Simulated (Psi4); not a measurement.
# BHLYP/def2-TZVP run of CH3NO (SMILES NC=O)

Aim: the vertical ionisation energy of CH3NO at BHLYP/def2-TZVP, from 2 runs. 

The calculation is run with Psi4 1.11.

2 further runs of the same task are left out: 2 set aside as unsound or not needed. Runs told in other sessions of the task aren't counted.

## (1) The molecule

CH3NO has 6 atoms, charge 0, and is taken as a singlet. SMILES: `NC=O`. The coordinates come from a PBE0-D4/def2-TZVP relaxation. This is one conformer, not always the lowest.

Bond lengths: N1–C2 1.351 Å, C2–O3 1.206 Å, N1–H4 1.006 Å, N1–H5 1.003 Å, C2–H6 1.107 Å. Angles: N1–C2–O3 125.0°, N1–C2–H6 112.3°, O3–C2–H6 122.7°, C2–N1–H4 119.3°, C2–N1–H5 121.3°, H4–N1–H5 119.4°.

## (2) Energy and forces at BHLYP/def2-TZVP

File ch3no.json:

```json
{
  "schema_name": "qcschema_input",
  "schema_version": 1,
  "molecule": {
    "schema_name": "qcschema_molecule",
    "schema_version": 2,
    "symbols": ["N", "C", "O", "H", "H", "H"],
    "geometry": [0.25647363, -1.11690373, -0.6292977, -0.25369573, 1.06132688, 0.60036599, -2.32037581, 1.70579908, 1.31249038, -1.16070758, -2.32774574, -1.00442723, 2.01966369, -1.54874394, -1.17633562, 1.4586607, 2.22626745, 0.89722307],
    "molecular_charge": 0,
    "molecular_multiplicity": 1,
    "fix_symmetry": "c1",
    "fix_com": true,
    "fix_orientation": true
  },
  "driver": "gradient",
  "model": {
    "method": "bhhlyp",
    "basis": "def2-TZVP"
  },
  "keywords": {
    "puream": true,
    "e_convergence": 1e-09,
    "d_convergence": 1e-08,
    "scf_type": "pk",
    "dft_radial_points": 99,
    "dft_spherical_points": 590,
    "scf_properties": ["LOWDIN_CHARGES", "MULLIKEN_CHARGES", "MAYER_INDICES"]
  }
}
```

On the command line:

```sh
psi4 --qcschema ch3no.json -n 1 --memory 2200MB
```

stdout:

```text
[...]
  Running in c1 symmetry.
[...]
  Nuclear repulsion =   71.534479097499300
[...]
  Multiplicity = 1
[...]
  Nalpha       = 12
  Nbeta        = 12
[...]
    Number of basis functions: 111
[...]
   @RKS iter   1:  -169.68245661986217   -3.79447e-01   6.29171e-03 ADIIS/DIIS
[...]
   @RKS iter  11:  -169.87135133720741   -1.14255e-11   4.68147e-09 DIIS
[...]
    Orbital Energies [Eh]
    ---------------------
    Doubly Occupied:
       1A    -19.651330     2A    -14.831331     3A    -10.696060
       4A     -1.184245     5A     -1.043153     6A     -0.725239
       7A     -0.646427     8A     -0.568192     9A     -0.503104
      10A     -0.485312    11A     -0.346060    12A     -0.339328
[...]
  @RKS Final Energy:  -169.87135133720741
   => Energetics <=
    Nuclear Repulsion Energy =             71.5344790974993003
    One-Electron Energy =                -372.5453809628857016
    Two-Electron Energy =                 142.5686523800760312
    DFT Exchange-Correlation Energy =     -11.4291018518970411
    Empirical Dispersion Energy =           0.0000000000000000
    VV10 Nonlocal Energy =                  0.0000000000000000
    Total Energy =                       -169.8713513372074146
[...]
 Multipole Moments:
 ------------------------------------------------------------------------------------
     Multipole            Electronic (a.u.)      Nuclear  (a.u.)        Total (a.u.)
 ------------------------------------------------------------------------------------
 L = 1.  Multiply by 2.5417464519 to convert [e a0] to [Debye]
 Dipole X            :         17.1782135          -15.9722486            1.2059649
 Dipole Y            :        -11.3916959           10.5458056           -0.8458904
 Dipole Z            :         -9.0748853            8.4134953           -0.6613900
 Magnitude           :                                                    1.6147193
[...]
  Mulliken Charges: (a.u.)
   Center  Symbol    Alpha    Beta     Spin     Total
       1     N     3.72010  3.72010  0.00000 -0.44021
       2     C     2.86968  2.86968  0.00000  0.26063
       3     O     4.19616  4.19616  0.00000 -0.39233
       4     H     0.37380  0.37380  0.00000  0.25241
       5     H     0.37548  0.37548  0.00000  0.24903
       6     H     0.46477  0.46477  0.00000  0.07046
   Total alpha = 12.00000, Total beta = 12.00000, Total charge =  0.00000
  Lowdin Charges: (a.u.)
   Center  Symbol    Alpha    Beta     Spin     Total
[...]
  -Total Gradient:
     Atom            X                  Y                   Z
    ------   -----------------  -----------------  -----------------
       1        0.000591815782     0.000862611303     0.000353506454
       2        0.007752058528    -0.003103548817    -0.003030422018
       3       -0.016710621835     0.005210214620     0.005756939027
       4       -0.005598926969    -0.004736535341    -0.001458007057
       5        0.007212144801    -0.001832811987    -0.002274187550
       6        0.006757838652     0.003598378495     0.000650511803
[...]
```

The result, in JSON:

```text
{
 "driver": "gradient",
 "model": {
  "method": "bhhlyp",
  "basis": "def2-TZVP"
 },
 "success": true,
 "return_result": [0.0005918157823349961, 0.0008626113029057718, 0.00035350645448436395, 0.00775205852820543, -0.003103548816997431, -0.003030422017872722, -0.016710621835165862, 0.0052102146195083104, 0.0057569390270852255, -0.00559892696877691, -0.0047365353409029864, -0.0014580070570369072, 0.007212144800792519, -0.0018328119870325912, -0.0022741875501465503, 0.006757838652238252, 0.0035983784948997316, 0.0006505118029350408],
 "properties": {
  "calcinfo_nbasis": 111,
  "calcinfo_nmo": 111,
  "calcinfo_nalpha": 12,
  "calcinfo_nbeta": 12,
  "calcinfo_natom": 6,
  "nuclear_repulsion_energy": 71.5344790974993,
  "return_energy": -169.87135133720741,
  "return_gradient": [0.0005918157823349961, 0.0008626113029057718, 0.00035350645448436395, 0.00775205852820543, -0.003103548816997431, -0.003030422017872722, -0.016710621835165862, 0.0052102146195083104, 0.0057569390270852255, -0.00559892696877691, -0.0047365353409029864, -0.0014580070570369072, 0.007212144800792519, -0.0018328119870325912, -0.0022741875501465503, 0.006757838652238252, 0.0035983784948997316, 0.0006505118029350408],
  "scf_one_electron_energy": -372.5453809628857,
  "scf_two_electron_energy": 142.56865238007603,
  "scf_xc_energy": -11.429101851897041,
  "scf_dipole_moment": [1.205964861037483, -0.8458903641426954, -0.6613899952366289],
  "scf_total_energy": -169.87135133720741,
  "scf_total_gradient": [0.0005918157823349961, 0.0008626113029057718, 0.00035350645448436395, 0.00775205852820543, -0.003103548816997431, -0.003030422017872722, -0.016710621835165862, 0.0052102146195083104, 0.0057569390270852255, -0.00559892696877691, -0.0047365353409029864, -0.0014580070570369072, 0.007212144800792519, -0.0018328119870325912, -0.0022741875501465503, 0.006757838652238252, 0.0035983784948997316, 0.0006505118029350408],
  "scf_iterations": 11
 }
}
```

Wall time 33 s (1 thread of Intel Xeon Platinum 8259CL at 2.50GHz (Skylake/Cascade Lake), shared host); peak memory 0.83 GiB.

## (3) The doublet cation: a single-point energy at UBHLYP/def2-TZVP

File calc.in:

```
memory 2200 mb

molecule {
  1 2
  N
  C 1 1.350909
  O 2 1.205971 1 124.96241
  H 1 1.006169 2 119.30457 3 0.02425
  H 1 1.003286 4 119.41821 2 -179.94362
  H 2 1.107154 3 122.7117 1 -179.99562
  units angstrom
  symmetry c1
}

set {
  basis                def2-TZVP
  reference            uks
  puream               true
  e_convergence        1e-09
  d_convergence        1e-08
  scf_type             pk
  dft_radial_points    99
  dft_spherical_points 590
  maxiter              100
}

result, w = energy("bhhlyp", return_wfn=True)
oeprop(w, "MULLIKEN_CHARGES", "LOWDIN_CHARGES", "MAYER_INDICES", title="BHHLYP")
```

On the command line:

```sh
psi4 calc.in calc.out -n 1
```

calc.out, shortened:

```text
[...]
  Running in c1 symmetry.
[...]
  Nuclear repulsion =   71.534475721121837
[...]
  Multiplicity = 2
[...]
  Nalpha       = 12
  Nbeta        = 11
[...]
    Number of basis functions: 111
[...]
   @UKS iter   1:  -169.39796455678021   -9.49556e-02   4.29363e-03 DIIS/ADIIS
[...]
   @UKS iter  15:  -169.50221194464561   -3.64935e-11   9.85558e-09 DIIS
[...]
   @S^2 Observed:                7.576468183E-01
[...]
  @UKS Final Energy:  -169.50221194464561
   => Energetics <=
    Nuclear Repulsion Energy =             71.5344757211218365
    One-Electron Energy =                -364.7181847769576848
    Two-Electron Energy =                 134.9191196005028246
    DFT Exchange-Correlation Energy =     -11.2376224893125887
    Empirical Dispersion Energy =           0.0000000000000000
    VV10 Nonlocal Energy =                  0.0000000000000000
    Total Energy =                       -169.5022119446456088
  UHF NO Occupations:
  HONO-2 :   10  A 1.9987849
  HONO-1 :   11  A 1.9985211
[...]
 Multipole Moments:
 ------------------------------------------------------------------------------------
     Multipole            Electronic (a.u.)      Nuclear  (a.u.)        Total (a.u.)
 ------------------------------------------------------------------------------------
 L = 1.  Multiply by 2.5417464519 to convert [e a0] to [Debye]
 Dipole X            :          0.0001702           -0.0006971           -0.0005270
 Dipole Y            :         -0.9588136            1.8615919            0.9027782
 Dipole Z            :          1.6067289           -2.3822423           -0.7755134
 Magnitude           :                                                    1.1901386
[...]
  Mulliken Charges: (a.u.)
   Center  Symbol    Alpha    Beta     Spin     Total
       1     N     3.69873  3.65309  0.04564 -0.35182
       2     C     2.79109  2.87565 -0.08455  0.33326
       3     O     4.42143  3.48913  0.93230  0.08944
       4     H     0.33894  0.33554  0.00340  0.32552
       5     H     0.33479  0.33082  0.00396  0.33439
       6     H     0.41502  0.31577  0.09924  0.26921
   Total alpha = 12.00000, Total beta = 11.00000, Total charge =  1.00000
  Lowdin Charges: (a.u.)
   Center  Symbol    Alpha    Beta     Spin     Total
[...]
```

It took 41 s on 1 thread of Intel Xeon Platinum 8259CL at 2.50GHz (Skylake/Cascade Lake), shared host; peak memory 0.85 GiB.

## (4) What came out

Level: BHLYP/def2-TZVP.

| quantity | value |
| --- | --- |
| singlet CH3NO: total energy | -169.87135 Eh |
| singlet CH3NO: dipole moment | 4.10 D |
| singlet CH3NO: HOMO energy | -9.23 eV |
| singlet CH3NO: LUMO energy | 1.51 eV |
| singlet CH3NO: HOMO–LUMO gap | 10.75 eV |
| singlet CH3NO: largest force on an atom | 0.948 eV/Å |
| doublet cation: total energy | -169.50221 Eh |
| doublet cation: HOMO energy (highest over α and β) | -17.53 eV |
| doublet cation: LUMO energy (lowest over α and β) | -10.98 eV |
| doublet cation: ⟨S²⟩ | 0.758 |
| vertical ionisation energy (to the doublet cation) | 10.045 eV |

**Reading.** The vertical ionisation energy comes to 10.04 eV (232 kcal/mol). The largest force (singlet CH3NO) is 0.95 eV/Å: the shape isn't a stationary point for this species at this level. −ε(HOMO) before ionisation, 9.23 eV, is 0.81 eV below this ionisation energy. Mulliken charges (singlet CH3NO) run from -0.44 on N1 to +0.26 on C2; they depend strongly on the basis. Mulliken charges (doublet cation) run from -0.35 on N1 to +0.33 on H5.
